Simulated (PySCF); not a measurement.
Gas-phase reaction: 2 SiH3 + 2 SiHF2 + 2 C4H10 (isobutane) + C4H8 (1-butene) = 4 (CH3)3SiF

Method: PySCF energies (xtb for GFN2) plus ideal-gas RRHO corrections (1 bar). † marks an energy on the PBE0/def2-TZVP geometry and frequencies; other levels use their own. MP2 and CCSD(T) freeze the core. Open shells (unrestricted): SiH3 (multiplicity 2), SiHF2 (multiplicity 2); the rest are closed-shell singlets. GFN2 has no spin-polarisation term. SiHF2: computed as isolated molecules; such fragments, hydroxides, amides, oligomers or adducts are transient or little studied in the gas. MP2 isn't extrapolated to the basis-set limit. CCSD(T) isn't extrapolated to the basis-set limit.

```
level              ΔH°(298 K), kJ
-----------------  --------------
BLYP/def2-TZVP†             -1092
CCSD(T)/def2-SVP†               ?
GFN2-xTB                     -567
HF/def2-TZVP†                   ?
M06-2X/def2-TZVP†               ?
MP2/def2-SVP†               -1111
MP2/def2-TZVPP†                 ?
PBE/def2-SVP                -1123
r2SCAN/def2-TZVP†           -1197
```

Task: Complete the blanks.

Result: 
- CCSD(T)/def2-SVP†, ΔH°(298 K), kJ: -1070
- HF/def2-TZVP†, ΔH°(298 K), kJ: -982
- M06-2X/def2-TZVP†, ΔH°(298 K), kJ: -1203
- MP2/def2-TZVPP†, ΔH°(298 K), kJ: -1224
